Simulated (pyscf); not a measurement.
`[F][Nb]([F])([F])([F])[F]` + `[H][H]` → `[FH]` + `[F][NbH]([F])([F])[F]`, a four-centre exchange (singlet surface; F–Nb, H–H broken, F–H, H–Nb formed). PySCF, gas phase, ωB97X-D3(BJ)/def2-SVP geometries. Energies in kJ/mol from the separated reactants.

Small-basis levels: PySCF, no dispersion term, spherical d functions. AM1 to PM7: differences of heats of formation from MOPAC, which are fitted to 298 K values and so differ in kind from electronic energies by zero-point and thermal terms. GFN2-xTB: tblite. Cost: rough CPU time at the saddle relative to B3LYP/6-31G*+LANL2DZ, from one job on a shared machine.

```tsv
level	barrier	reaction energy	cost
HF/6-31G*+LANL2DZ	239.2	+158.1	0.1
MP2/6-31G*+LANL2DZ	228.3	+238.2	0.1
SVWN5/6-31G*+LANL2DZ	114.5	+202.3	0.9
PBE/6-31G*+LANL2DZ	158.6	+199.4	1
B3LYP/LANL2DZ	?	+147.3	0.8
M06-2X/6-31G*+LANL2DZ	?	+166.5	2
B3LYP/6-311+G**+LANL2DZ	136.6	+96.1	1
PBE/def2-SVP	122.4	+182.8	1
B3LYP/def2-SVP	142.0	+172.9	1.0
GFN2-xTB	46.6	-8.8	–
PM6	208.7	+220.8	–
PM7	689.5	+607.4	–
ωB97M-D3(BJ)/def2-TZVP	?	+139.8	–
```

Task: Fill in the missing entries.

Result: 
- B3LYP/LANL2DZ, barrier: 173.3
- M06-2X/6-31G*+LANL2DZ, barrier: 166.6
- ωB97M-D3(BJ)/def2-TZVP, barrier: 147.0

Against the last row the barrier runs from -100.4 (GFN2-xTB) to +542.6 kJ/mol (PM7). At MP2/6-31G*+LANL2DZ, SVWN5/6-31G*+LANL2DZ, PBE/6-31G*+LANL2DZ, PBE/def2-SVP, B3LYP/def2-SVP, PM6 this geometry lies under one side, so the entry may be no barrier of that level: it is a single point on another level's saddle. ωB97M-D3(BJ)/def2-TZVP has limits of its own. On the product side the descent ends in an adduct with a F–Nb contact, 27.3 kJ/mol under the separated species and 27.8 kJ/mol under the saddle at ωB97X-D3(BJ)/def2-TZVP. What is counted as broken (F–Nb) persists as a longer contact in the product adduct; parting that adduct is a step of its own. At the saddle there is also a short H–Nb contact that neither side keeps. This is the saddle that the search found; another between the same sides may lie lower. In the def2 sets elements past Kr carry core potentials, without spin-orbit coupling.
